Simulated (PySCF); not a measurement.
**OCS (carbonyl sulfide) at 6 levels**

Aim: a comparison of 6 runs (HF/STO-3G, HF/def2-SVP, HF/def2-TZVP, B3LYP/6-31G*, PBE/def2-TZVP) of OCS (carbonyl sulfide). 

Program for the calculation: PySCF 2.14.0.

## (1) Starting point

OCS: 3 atoms, total charge 0, spin state singlet. SMILES: `O=C=S`. The shape is that of a PBE0-D4/def2-TZVP optimisation.

Bond lengths: O1–C2 1.152 Å, C2–S3 1.558 Å. Angles: O1–C2–S3 180.0°.

## (2) Energy and forces at HF/STO-3G (run 1)

File job.py:

```python
import pyscf.grad
from pyscf import gto, scf

mol = gto.M(
    atom='''
O        0.921990       0.684410       0.582150
C        0.096740       0.071800       0.061080
S       -1.018720      -0.756210      -0.643230
''',
    max_memory=1860,
    basis='sto-3g',
    verbose=4,
    spin=0,
    charge=0,
)

hf = scf.RHF(mol)
hf.conv_tol = 1e-10
hf.kernel()
if not hf.converged:
    hf = hf.newton().run(hf.mo_coeff, hf.mo_occ)

etot = hf.e_tot
print('E(%s) = %.9f' % ('HF', etot))
grad = hf.Gradients().kernel()
dip = hf.dip_moment()
pop, q = hf.mulliken_pop()
```

The run is started by

```console
$ OMP_NUM_THREADS=1 python job.py
```

Standard output:

```text
PySCF version 2.14.0

[INPUT] num. atoms = 3
[INPUT] num. electrons = 30
[INPUT] charge = 0
[INPUT] spin (= nelec alpha-beta = 2S) = 0
[INPUT] symmetry False subgroup None
[INPUT] Mole.unit = angstrom
[INPUT] Symbol           X                Y                Z      unit          X                Y                Z       unit  Magmom
[INPUT]  1 O      0.921990000000   0.684410000000   0.582150000000 AA    1.742308589588   1.293347456914   1.100104063416 Bohr   0.0
[INPUT]  2 C      0.096740000000   0.071800000000   0.061080000000 AA    0.182812105290   0.135682335744   0.115424471688 Bohr   0.0
[INPUT]  3 S     -1.018720000000  -0.756210000000  -0.643230000000 AA   -1.925101797617  -1.429029792657  -1.215528535104 Bohr   0.0

[... 44 lines left out ...]
converged SCF energy = -504.402539766985
[... 10 lines left out ...]
Dipole moment(X, Y, Z, Debye): -0.04696, -0.03488, -0.02965
[... 23 lines left out ...]
charge of    2S =      0.07447
```

Run time: 0.68 s. Hardware: 1 thread of Arm Neoverse V2, shared host; peak memory 0.12 GiB.

## (3) Energy and gradient at HF/def2-SVP (run 2)

File input.py:

```python
import pyscf.grad
from pyscf import gto, scf

molecule = gto.Mole()
molecule.atom = '''
O      1.742309     1.293347     1.100104
C      0.182812     0.135682     0.115424
S     -1.925102    -1.429030    -1.215529
'''
molecule.unit = 'bohr'
molecule.spin = 0
molecule.basis = 'def2-svp'
molecule.max_memory = 1860
molecule.verbose = 4
molecule.build()

hf = scf.RHF(molecule)
hf.conv_tol = 1e-10
hf.kernel()
if not hf.converged:
    hf = hf.newton().run(hf.mo_coeff, hf.mo_occ)

e_final = hf.e_tot
print(f'total energy: {e_final:.8f} hartree')
grad = hf.Gradients().kernel()
hf.analyze()
```

The run is started by

```console
$ OMP_NUM_THREADS=1 python input.py
```

Standard output:

```text
PySCF version 2.14.0

[INPUT] num. atoms = 3
[INPUT] num. electrons = 30
[INPUT] charge = 0
[INPUT] spin (= nelec alpha-beta = 2S) = 0
[INPUT] symmetry False subgroup None
[INPUT] Mole.unit = bohr
[INPUT] Symbol           X                Y                Z      unit          X                Y                Z       unit  Magmom
[INPUT]  1 O      0.921990217181   0.684409758212   0.582149966442 AA    1.742309000000   1.293347000000   1.100104000000 Bohr   0.0
[INPUT]  2 C      0.096739944283   0.071799822332   0.061079750393 AA    0.182812000000   0.135682000000   0.115424000000 Bohr   0.0
[INPUT]  3 S     -1.018720107097  -0.756210109721  -0.643230246012 AA   -1.925102000000  -1.429030000000  -1.215529000000 Bohr   0.0

[... 60 lines left out ...]
One-electron Energy =                 -860.968594381866410
[... 8 lines left out ...]
MO #4   energy= -8.99137124926283  occ= 2
[... 6 lines left out ...]
MO #11  energy= -0.664643518020133 occ= 2
[... 6 lines left out ...]
MO #18  energy= 0.234590252124139  occ= 0
[... 6 lines left out ...]
MO #25  energy= 0.864549659378281  occ= 0
[... 6 lines left out ...]
MO #32  energy= 1.21930378649138   occ= 0
[... 6 lines left out ...]
MO #39  energy= 2.0391104544542    occ= 0
[... 6 lines left out ...]
MO #46  energy= 4.05428968647568   occ= 0
[... 52 lines left out ...]
Dipole moment(X, Y, Z, Debye): -0.44077, -0.32722, -0.27831
```

It took 1.1 s on 1 thread of Arm Neoverse V2, shared host; peak memory 0.12 GiB.

## (4) Energy and forces at HF/def2-TZVP (run 3)

File start.xyz:

```xyz
3

O      0.921990     0.684410     0.582150
C      0.096740     0.071800     0.061080
S     -1.018720    -0.756210    -0.643230
```

File calc.py:

```python
import pyscf.grad
from pyscf import gto

mol = gto.Mole()
mol.atom = 'start.xyz'
mol.spin = 0
mol.basis = 'def2-tzvp'
mol.charge = 0
mol.verbose = 3
mol.max_memory = 1860
mol.build()

myscf = mol.RHF()
myscf.conv_tol = 1e-10
myscf.kernel()
if not myscf.converged:
    myscf = myscf.newton().run(myscf.mo_coeff, myscf.mo_occ)

energy = myscf.e_tot
print('Final energy', energy)
grad = myscf.Gradients().kernel()
dip = myscf.dip_moment()
pop, q = myscf.mulliken_pop()
```

The run is started by

```console
$ OMP_NUM_THREADS=1 python calc.py
```

Standard output:

```text
converged SCF energy = -510.340220272474
Final energy -510.34022027247437
[... 6 lines left out ...]
Dipole moment(X, Y, Z, Debye): -0.51980, -0.38588, -0.32821
[... 103 lines left out ...]
charge of    2S =     -0.10155
```

Run time: 5.7 s. Hardware: 1 thread of Arm Neoverse V2, shared host; peak memory 0.21 GiB.

Runs 4 to 5 aren't shown in full; the table further down has their settings and results.

## (5) Energy and forces at PBE/def2-TZVP (run 6)

File geometry.xyz:

```xyz
3
COS
O      0.921990     0.684410     0.582150
C      0.096740     0.071800     0.061080
S     -1.018720    -0.756210    -0.643230
```

File run.py:

```python
import pyscf.grad
from pyscf import gto, dft

mol = gto.Mole()
mol.atom = 'geometry.xyz'
mol.basis = 'def2-tzvp'
mol.charge = 0
mol.max_memory = 1860
mol.verbose = 4
mol.build()

mf = dft.RKS(mol, xc='pbe')
mf.grids.level = 5
mf.conv_tol = 1e-10
mf.kernel()
if not mf.converged:
    mf = mf.newton().run(mf.mo_coeff, mf.mo_occ)

etot = mf.e_tot
print('E = %.10f Eh' % etot)
grad = mf.Gradients().kernel()
dip = mf.dip_moment()
pop, q = mf.mulliken_pop()
```

The run is started by

```console
$ OMP_NUM_THREADS=1 python run.py
```

Standard output:

```text
PySCF version 2.14.0

[INPUT] num. atoms = 3
[INPUT] num. electrons = 30
[INPUT] charge = 0
[INPUT] spin (= nelec alpha-beta = 2S) = 0
[INPUT] symmetry False subgroup None
[INPUT] Mole.unit = angstrom
[INPUT] Symbol           X                Y                Z      unit          X                Y                Z       unit  Magmom
[INPUT]  1 O      0.921990000000   0.684410000000   0.582150000000 AA    1.742308589588   1.293347456914   1.100104063416 Bohr   0.0
[INPUT]  2 C      0.096740000000   0.071800000000   0.061080000000 AA    0.182812105290   0.135682335744   0.115424471688 Bohr   0.0
[INPUT]  3 S     -1.018720000000  -0.756210000000  -0.643230000000 AA   -1.925101797617  -1.429029792657  -1.215528535104 Bohr   0.0

[... 65 lines left out ...]
converged SCF energy = -511.317317399075
[... 11 lines left out ...]
Dipole moment(X, Y, Z, Debye): -0.47941, -0.35588, -0.30270
[... 103 lines left out ...]
charge of    2S =     -0.13023
```

Run time: 15 s. Hardware: 1 thread of Arm Neoverse V2, shared host; peak memory 0.97 GiB.

## (6) The series

```csv
run,level,integration grid,Cartesian functions,energy (Eh),dipole moment (D),HOMO energy (eV),LUMO energy (eV),wall time
1,HF/STO-3G,–,no,-504.402540,0.07,-7.54,7.75,0.68 s
2,HF/def2-SVP,–,no,-510.062221,0.62,-11.40,3.45,1.1 s
3,HF/def2-TZVP,–,no,-510.340220,0.73,-11.43,3.11,5.7 s
4,B3LYP/6-31G* (spherical functions),5,no,-511.530007,0.40,-8.29,-0.76,5.4 s
5,B3LYP/6-31G* (Cartesian functions),5,yes,-511.534924,0.41,-8.29,-0.77,5.7 s
6,PBE/def2-TZVP,5,no,-511.317317,0.67,-7.44,-1.79,15 s
```

## (7) What came out

```
                       quantity          value
            run 6: total energy  -511.31732 Eh
           run 6: dipole moment         0.67 D
             run 6: HOMO energy       -7.44 eV
             run 6: LUMO energy       -1.79 eV
           run 6: HOMO–LUMO gap        5.64 eV
run 6: largest force on an atom     1.732 eV/Å
```

In words: The dipole moment (its size) runs from 0.07 D (HF/STO-3G) to 0.73 D (HF/def2-TZVP). The HOMO–LUMO gap runs from 5.64 eV (PBE/def2-TZVP) to 15.29 eV (HF/STO-3G). The two ends differ in method and basis. Totals of different functionals can't be ranked against each other. In run 1 the basis is minimal, so the values are rough. All runs together took 34 s, the longest 15 s.
